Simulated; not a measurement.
Reactions of C3H6OS, SMILES `C=C(O)CS`.

Gas-phase electronic energies from the program, PBE0-D4/def2-TZVP geometries. CBS: MP2 limit from def2 TZ/QZ plus the TZ coupled-cluster correction, frozen cores. This one scheme is used for every species, atoms too. DFT in def2-TZVPP. B3LYP here is the variant with VWN-RPA as its local correlation; programs differ in this. No spin–orbit coupling; open shells (•) take unrestricted orbitals. Spin–orbit coupling would lower the free atoms: a little for C, O, S. Each species was taken in one conformer, which may not be the lowest.

| reaction | B3LYP-D4 (kcal/mol) |
| --- | --- |
| `C=C(O)CS` → `OC1CCS1` | 4.6 |
| `C=C(O)CS` → 3 C• + 6 H• + O• + S• | 1022.8 |
| `C=C(O)CS` → `C=C(O)SC` | 2.0 |
| `C=C(O)CS` + H–F → `C=C(F)CS` + H₂O | 2.6 |
| `C=C(O)CS` → `CCSC=O` | -14.5 |
| `C=C(O)CS` → `COCC=S` | 17.1 |
| `C=C(O)CS` → `SC1COC1` | 20.1 |
| `C=C(O)CS` + H–F → `C=C(O)F` + CH₃SH | 6.4 |
| `C=C(O)CS` → `[CH2]` (triplet) + `C=C(O)S` | 103.9 |
| `C=C(O)CS` + HCl → `C=C(O)CCl` + H₂S | 3.3 |

**Question.** Give the CCSD(T)/CBS values in the same order. (An estimate is asked.)

**Answer.** The calculation gave: 1.5, 1023.3, 2.6, 3.6, -12.4, 17.4, 18.3, 10.5, 106.1, 4.0 kcal/mol.

Largest T1 diagnostic: 0.015, for `CCSC=O`.

Wall times of runs on species here (2 to 11 atoms): PBE0-D4/def2-TZVPP single point (16 runs), 0.15 to 3.6 s each; PBE0-D4/def2-TZVP vibrational analysis (13 runs), 0.8 s to 2.9 min each. They ran on 2 to 4 threads of various AMD EPYC, Arm Neoverse and Intel Xeon processors (where recorded). Some hosts were shared with other jobs. The program was a development build.
